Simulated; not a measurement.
# Reading a saddle point

A first-order saddle point of AlH₂Cl, singlet, PBE0-D4/def2-TZVP, with one imaginary mode of 814i cm⁻¹:

```
atom    x (Å)    y (Å)    z (Å)
 Al1  -0.3431   0.5363   0.6872
 Cl2   0.8459  -0.6582  -1.2578
  H3   0.9534   0.6871  -0.4787
  H4  -1.4562  -0.5653   1.0493
```

Program: an electronic-structure code. Basis: def2-TZVPP and def2-QZVPP. Cores are frozen in the correlated methods. Extrapolation: Hartree–Fock as exp(−7.88 √X), correlation as X^−2.97.

Q: Which contacts change along the imaginary mode, and what lies on either side? (Judge from chemistry; the calculation decides.)

A: Computed: The step is AlH₂Cl ([AlH2][Cl]) → AlH + HCl, with the molecules in contact on both sides. Shortening one way: Cl2–H3; lengthening the same way: Al1–Cl2, Al1–H3.
```
   pair  one side (Å)  saddle (Å)  other side (Å)
 Cl2–H3          3.15        1.56            1.28
Al1–Cl2          2.10        2.57            2.88
 Al1–H3          1.58        1.75            3.40
```

Q: Which side is lower, and how far does the saddle lie above each? (To be estimated.)

A: The calculation gives: The side with Al1–Cl2, Al1–H3 short is lower by 2.796 eV; the saddle lies 3.250 eV above it and 0.454 eV above the other (CCSD(T) at an estimated basis limit (MP2 extrapolated from triple and quadruple zeta, plus CCSD(T) − MP2 in triple zeta); electronic energies).

No T1 diagnostic of these runs exceeds 0.015. The restricted Hartree–Fock reference is unstable towards an unrestricted one at one or more of these structures.

Labels in which every atom is bracketed show which atoms are joined, not bond orders.

For scale, one of the runs: CCSD(T)/def2-TZVPP, 112 basis functions (an equivalent command: `dft run in.yaml --threads 2`). Hardware: 2 CPU threads, shared host. Wall time about 1.8 s.
